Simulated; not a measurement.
# A basis-limit estimate, worked out

The pair of HF (SMILES F, atoms 1–2) and CH₂F₂ (SMILES FCF, atoms 3–7), both closed shells, in one local arrangement (a lower one may exist), relaxed at PBE0-D4/def2-TZVP:

| atom | x (Å) | y (Å) | z (Å) |
| --- | --- | --- | --- |
| F1 | 0.3004 | 0.4456 | -2.3534 |
| H2 | -0.3619 | 0.2549 | -1.7335 |
| F3 | 0.2426 | -1.3935 | 1.1083 |
| C4 | 0.0632 | -0.0874 | 0.8535 |
| F5 | -0.9897 | 0.0343 | -0.0167 |
| H6 | -0.2077 | 0.4301 | 1.7757 |
| H7 | 0.9532 | 0.3161 | 0.3662 |

Both fragments are computed in the basis of the whole pair.

Computed with an electronic-structure code (basis: def2-TZVPPD and def2-QZVPPD); correlated methods freeze the cores.

Energies in eV:

| quantity | pair | first fragment | second fragment |
| --- | --- | --- | --- |
| Hartree–Fock, triple zeta (X = 3) | -9199.61697 | -2722.92975 | -6476.56280 |
| Hartree–Fock, quadruple zeta (X = 4) | -9199.99042 | -2723.03864 | -6476.82623 |
| MP2 correlation, X = 3 | -25.84011 | -7.45297 | -18.35493 |
| MP2 correlation, X = 4 | -28.03630 | -8.10783 | -19.88647 |
| CCSD(T) correlation, X = 3 | -26.97448 | -7.69244 | -19.24441 |

Work out the interaction energy at the basis limit: extrapolate Hartree–Fock as E(X) = E∞ + A exp(−7.88 √X) and the MP2 correlation as E(X) = E∞ + B X^−2.97 (the exponents that Neese and Valeev fitted for def2-TZVPP and QZVPP, reused here for the diffuse sets), then add CCSD(T) − MP2 in triple zeta.

Each step is linear, so take the differences first (pair − first fragment − second fragment): Hartree–Fock -0.12442 (X = 3) and -0.12555 (X = 4); MP2 correlation -0.03221 and -0.04200; CCSD(T) correlation -0.03763.
Two points give E∞ = E(4) + w [E(4) − E(3)], with w = 1/(exp(7.88 (2 − √3)) − 1) = 0.1377 for Hartree–Fock and w = 1/((4/3)^2.97 − 1) = 0.7407 for the correlation.
Hartree–Fock: -0.12555 + 0.1377 × (-0.00113) = -0.1257 eV.
MP2 correlation: -0.04200 + 0.7407 × (-0.00979) = -0.0493 eV.
CCSD(T) − MP2: -0.03763 − (-0.03221) = -0.0054 eV.
Sum: -0.1257 + (-0.0493) + (-0.0054) = -0.1804 eV, or -4.16 kcal/mol. Plain CCSD(T) in triple zeta gives -0.1620 eV, so the larger basis shifts the result by -0.0184 eV.

No T1 diagnostic of these runs exceeds 0.012.

For scale, one of the runs: CCSD(T)/def2-TZVPPD, 208 basis functions, launched by `dft run in.yaml --threads 4 --pin off --events-out ev --progress --plain --max-ram 9574MiB`. Hardware: 4 CPU threads of an Arm Neoverse V1, shared host. Wall time 72 s; peak host memory 3.1 GiB.
